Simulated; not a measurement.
**Molecular dynamics of CHNaS**

Input file:

```yaml
crystal:
  periodic: [false, false, false]
  atoms:
    - { symbol: Na, position_ang: [1.23072, -0.135693, 1.506866] }
    - { symbol: C, position_ang: [-0.194303, -0.387737, -0.24743] }
    - { symbol: S, position_ang: [-0.18479, 1.281118, -0.195965] }
    - { symbol: H, position_ang: [-0.851617, -0.757678, -1.063472] }
basis:
  gaussian: { orbitals: def2-SVP }
hamiltonian:
  xc: pbe0
  dispersion: d4
md:
  timestep: 0.5
  n_steps: 100
  ensemble: nve_milne
  temperature: 1000.0
  initial_velocities: maxwell_boltzmann
  seed: 194680
scf:
  lower_state_search: "off"
```

Launched with:

```bash
$ dft run input.yaml --threads 1 --pin off --max-ram 2048MiB --backend cpu --events-out ev --progress --plain --runs-dir out
```

It starts from a relaxed structure.

Output, in part (step lines, the closing report, with atoms numbered from 0):

```
md step     0: t =     0.00 fs  T =  1000.0 K  F+E_penalty+E_count = -16289.82635494 eV  E_kin = 0.258520 eV  conserved = -16289.56783495 eV  (14 SCF iters)
[... lines left out ...]
Total energy: -16289.63679344 eV, -598.6331106466 hartree
Atom 0 at     1.338428    -0.310943     1.633892 Å, force    -0.115410     0.207226    -0.104878 eV/Å
Atom 1 at    -0.110859    -0.262469    -0.132041 Å, force    -0.447952    -1.049306    -0.764515 eV/Å
Atom 2 at    -0.299247     1.365816    -0.335514 Å, force     0.057942    -0.226815     0.079782 eV/Å
Atom 3 at    -0.662080    -0.947205    -0.897111 Å, force     0.505420     1.068896     0.789611 eV/Å
Dipole moment:     0.908166    -0.416130     1.083093 e Å
```

The steps, from the saved trajectory:

```json
{"time (fs)": "0.0", "T (K)": "1000", "potential energy less start (eV)": "0.000", "conserved less start (meV/atom)": "0.00"}
{"time (fs)": "1.5", "T (K)": "805", "potential energy less start (eV)": "0.050", "conserved less start (meV/atom)": "-0.01"}
{"time (fs)": "3.0", "T (K)": "605", "potential energy less start (eV)": "0.102", "conserved less start (meV/atom)": "-0.01"}
{"time (fs)": "4.5", "T (K)": "716", "potential energy less start (eV)": "0.073", "conserved less start (meV/atom)": "-0.01"}
{"time (fs)": "6.0", "T (K)": "899", "potential energy less start (eV)": "0.026", "conserved less start (meV/atom)": "-0.01"}
{"time (fs)": "7.5", "T (K)": "697", "potential energy less start (eV)": "0.078", "conserved less start (meV/atom)": "-0.02"}
{"time (fs)": "9.0", "T (K)": "520", "potential energy less start (eV)": "0.124", "conserved less start (meV/atom)": "-0.02"}
{"time (fs)": "10.5", "T (K)": "804", "potential energy less start (eV)": "0.051", "conserved less start (meV/atom)": "-0.01"}
{"time (fs)": "12.0", "T (K)": "799", "potential energy less start (eV)": "0.052", "conserved less start (meV/atom)": "-0.01"}
{"time (fs)": "13.5", "T (K)": "536", "potential energy less start (eV)": "0.120", "conserved less start (meV/atom)": "-0.01"}
{"time (fs)": "15.0", "T (K)": "497", "potential energy less start (eV)": "0.130", "conserved less start (meV/atom)": "-0.01"}
{"time (fs)": "16.5", "T (K)": "721", "potential energy less start (eV)": "0.072", "conserved less start (meV/atom)": "-0.01"}
{"time (fs)": "18.0", "T (K)": "759", "potential energy less start (eV)": "0.062", "conserved less start (meV/atom)": "-0.01"}
{"time (fs)": "19.5", "T (K)": "432", "potential energy less start (eV)": "0.147", "conserved less start (meV/atom)": "-0.02"}
{"time (fs)": "21.0", "T (K)": "471", "potential energy less start (eV)": "0.137", "conserved less start (meV/atom)": "-0.02"}
{"time (fs)": "22.5", "T (K)": "662", "potential energy less start (eV)": "0.087", "conserved less start (meV/atom)": "-0.01"}
{"time (fs)": "24.0", "T (K)": "470", "potential energy less start (eV)": "0.137", "conserved less start (meV/atom)": "-0.01"}
{"time (fs)": "25.5", "T (K)": "284", "potential energy less start (eV)": "0.185", "conserved less start (meV/atom)": "-0.01"}
{"time (fs)": "27.0", "T (K)": "412", "potential energy less start (eV)": "0.152", "conserved less start (meV/atom)": "-0.01"}
{"time (fs)": "28.5", "T (K)": "632", "potential energy less start (eV)": "0.095", "conserved less start (meV/atom)": "-0.01"}
{"time (fs)": "30.0", "T (K)": "480", "potential energy less start (eV)": "0.134", "conserved less start (meV/atom)": "-0.02"}
{"time (fs)": "31.5", "T (K)": "281", "potential energy less start (eV)": "0.186", "conserved less start (meV/atom)": "-0.02"}
{"time (fs)": "33.0", "T (K)": "508", "potential energy less start (eV)": "0.127", "conserved less start (meV/atom)": "-0.01"}
{"time (fs)": "34.5", "T (K)": "491", "potential energy less start (eV)": "0.132", "conserved less start (meV/atom)": "-0.01"}
{"time (fs)": "36.0", "T (K)": "214", "potential energy less start (eV)": "0.203", "conserved less start (meV/atom)": "-0.01"}
{"time (fs)": "37.5", "T (K)": "154", "potential energy less start (eV)": "0.219", "conserved less start (meV/atom)": "-0.01"}
{"time (fs)": "39.0", "T (K)": "372", "potential energy less start (eV)": "0.162", "conserved less start (meV/atom)": "-0.01"}
{"time (fs)": "40.5", "T (K)": "444", "potential energy less start (eV)": "0.144", "conserved less start (meV/atom)": "-0.01"}
{"time (fs)": "42.0", "T (K)": "183", "potential energy less start (eV)": "0.211", "conserved less start (meV/atom)": "-0.02"}
{"time (fs)": "43.5", "T (K)": "273", "potential energy less start (eV)": "0.188", "conserved less start (meV/atom)": "-0.02"}
{"time (fs)": "45.0", "T (K)": "487", "potential energy less start (eV)": "0.133", "conserved less start (meV/atom)": "-0.01"}
{"time (fs)": "46.5", "T (K)": "294", "potential energy less start (eV)": "0.182", "conserved less start (meV/atom)": "-0.01"}
{"time (fs)": "48.0", "T (K)": "85", "potential energy less start (eV)": "0.236", "conserved less start (meV/atom)": "-0.01"}
{"time (fs)": "49.5", "T (K)": "185", "potential energy less start (eV)": "0.211", "conserved less start (meV/atom)": "-0.01"}
```

All steps were run. The conserved energy stayed within 0.071 meV per atom of its start (net change -0.012 meV per atom), so the integration is sound. A run of 0.05 ps of so small a system gives no equilibrium averages.

The same pairs are bonded in the first frame and the last. Pairs count as bonded within 1.25 times the sum of covalent radii (0.12 Å more for H–H).

Last frame:

```xyz
4
Properties=species:S:1:pos:R:3
Na 1.338 -0.311 1.634
C -0.111 -0.263 -0.132
S -0.299 1.366 -0.336
H -0.662 -0.947 -0.897
```

Run time: 96 s on 1 thread of Arm Neoverse V1 (shared host), peak memory 0.089 GiB.
